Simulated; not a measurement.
Grey tin (α-Sn) was calculated with LC-ωPBE (PAW).

Settings: plane-wave cutoff 460 eV, 8×8×8 k mesh, Fermi–Dirac smearing 0.01 eV, scalar-relativistic PAW data made under PBE.

On both sides of the equilibrium volume: at 31.835 Å³/atom the pressure is 1.69 GPa and the direct gap at Γ 4.510 eV; at 33.468 Å³/atom they are -1.47 GPa and 3.967 eV. The fitted bulk modulus is 63.1 GPa.

Question: Work out the volume deformation potential of this gap and its pressure coefficient, in two ways.

Answer: a_V = dE_g/d ln V = (3.967 − 4.510)/ln(33.468/31.835) = -10.85 eV. Since dP = −B d ln V, dE_g/dP = −a_V/B = 172 meV/GPa. Straight from the pressures: (4.510 − 3.967)/(1.69 − (-1.47)) = 172 meV/GPa. At this level and over this range the gap at Γ widens under pressure.

Spin–orbit coupling is not included. Real grey tin is a zero-gap semimetal, with its s-like level at Γ below the top of the p-like valence bands. The wide gap here is a failure of LC-ωPBE, whose long-range exact exchange is unscreened.

The program is an electronic-structure code.
